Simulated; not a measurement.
Species: fluorine atom, F, net charge 0, doublet state.

Property: electron affinity (to the singlet state of charge -1; a negative value means that the extra electron is unbound and the number depends on the basis; each state is the SCF solution reached for its spin), in eV. Correlated levels leave the core frozen unless marked. UHF or UKS for open shells. No spin-orbit coupling. Non-relativistic. Anions need diffuse functions: aug- sets have them; def2-D sets add few. CBS marks a two-point X^-3 extrapolation of the correlation energy; Hartree-Fock from the larger set.

```json
[
 {"level": "HF/aug-cc-pVTZ", "program": "unnamed code", "electron affinity (eV)": "1.20"}
]
```

Problem. What does CCSD(T)/CBS(aug-cc-pVTZ,aug-cc-pVQZ) give?

Solution. 3.44 eV, so HF/aug-cc-pVTZ differs from it by -2.24 eV.
